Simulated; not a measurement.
Relaxing Cs3P

Computed with DFT PBE, scalar-relativistic, plane waves, PAW. Cutoff 420 eV, Γ-centred k mesh, Gaussian smearing, no spin polarisation in the final step.

The start puts Cs3P on the Li3N structure type (P6/mmm, No. 191), with P in place of N, Cs in place of Li, at a guessed volume.

```
Cs P
1.0
     5.60300    0.00000    0.00000
    -2.80150    4.85234    0.00000
     0.00000    0.00000    5.91339
Cs P
3 1
Direct
  0.00000 0.00000 0.50000
  0.33333 0.66667 0.00000
  0.66667 0.33333 0.00000
  0.00000 0.00000 0.00000
```

Steps on the 6×6×4 mesh (4 atoms). 6 of 6 steps are shown, and the free energy counts from the last. Trial steps that were taken back and renewals of the plane-wave basis can be among the rows.

```tsv
step	ΔF (meV/atom)	V (Å³/atom)	P (GPa)
1	491.1	40.19	9.98
2	233.9	45.57	5.36
3	80.6	52.22	2.35
4	21.3	58.46	0.81
5	8.8	62.47	0.16
6	0.0	62.47	0.34
```

Steps on the 12×12×8 mesh (4 atoms). 4 of 4 steps are shown, and the free energy counts from the last.

```json
{"step": "1", "ΔF (meV/atom)": "2.7", "V (Å³/atom)": "62.47", "P (GPa)": "0.34"}
{"step": "2", "ΔF (meV/atom)": "1.2", "V (Å³/atom)": "63.32", "P (GPa)": "0.22"}
{"step": "3", "ΔF (meV/atom)": "0.0", "V (Å³/atom)": "64.93", "P (GPa)": "0.02"}
{"step": "4", "ΔF (meV/atom)": "0.0", "V (Å³/atom)": "64.93", "P (GPa)": "0.02"}
```

A final relaxation ran on a 12×12×8 mesh. The relaxed crystal, P6/mmm (No. 191):

```
Cs P
1.0
     6.52510    0.00000    0.00000
    -3.26255    5.65090    0.00000
     0.00000    0.00000    7.04328
Cs P
3 1
Direct
  0.00000 0.00000 0.50000
  0.33333 0.66667 0.00000
  0.66667 0.33333 0.00000
  0.00000 0.00000 0.00000
```

```json
{"Volume per atom": "64.93 Å³", "Density": "2.75 g/cm³", "Energy over the elements": "-0.11 eV/atom", "Gap on the 12×12×8 mesh": "0 eV (a metal)"}
```

Energies over the elements count from the elements' standard structures at the same level, with no empirical corrections.

The final run used a 12×12×8 mesh on its 4-atom cell and 0.10 eV smearing. The k mesh leaves about 4 meV/atom of noise in metals.

A later test with randomly moved atoms lowered the energy by 15 meV/atom on a coarse mesh, so it isn't stable against such moves and is likely a saddle point held by symmetry.

Cost: 6 runs of about 15 core-minutes in all, on Arm Neoverse V1 (shared hosts).